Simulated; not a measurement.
What a trial cell of SrC₂ relaxes into

These are results of DFT PBE, scalar-relativistic, plane waves, PAW, not measurements. Cutoff 420 eV, Γ-centred k mesh, Gaussian smearing, no spin polarisation in the final step.

SrC₂ was placed on the sites of a reported CrCl2 cell (Pnnm, No. 58), with Sr in place of Cr, C in place of Cl, at a guessed volume.

```
CELL_PARAMETERS angstrom
5.45373 0.00000 0.00000
0.00000 6.04712 0.00000
0.00000 0.00000 3.18423
ATOMIC_POSITIONS crystal
Sr 0.00000 0.00000 0.00000
Sr 0.50000 0.50000 0.50000
C 0.27800 0.36200 0.00000
C 0.72200 0.63800 0.00000
C 0.77800 0.13800 0.50000
C 0.22200 0.86200 0.50000
```

Cell and atoms relax at zero pressure; the relaxation can't lower the symmetry of the start. After a coarse first stage the cell is made exact in the group found at 0.06 Å.

Formation energies are uncorrected and refer to the elements' standard structures at the same level.

**Question.** Which crystal results?

**Answer.** It ends in Immm (No. 71). Conventional cell: a = 4.084 Å, b = 5.084 Å, c = 5.708 Å. Sr is coordinated by 8 C at 2.80–2.92 Å; around C lie 1 C at 1.26 Å.

Space group Immm (No. 71). a = 4.084 Å, b = 5.084 Å, c = 5.708 Å, α = 90.00°, β = 90.00°, γ = 90.00°
```
atom site symmetry x y z
  Sr    2a mmm  0.0000  0.0000  0.0000
   C    4h m2m  0.0000  0.8762  0.5000
```

**Question.** What are its volume, energy, density and gap?

**Answer.** The volume per atom is 19.76 Å³, the density is 3.13 g/cm³ and the energy over the elements is 0.016 eV/atom. The gap on the 8×8×8 mesh is 2.56 eV.

The final run used a 8×8×8 mesh on its 3-atom cell and 0.02 eV smearing. A structure relaxed within its symmetry needn't be a true minimum. The steps took roughly 2.7 core-minutes in all.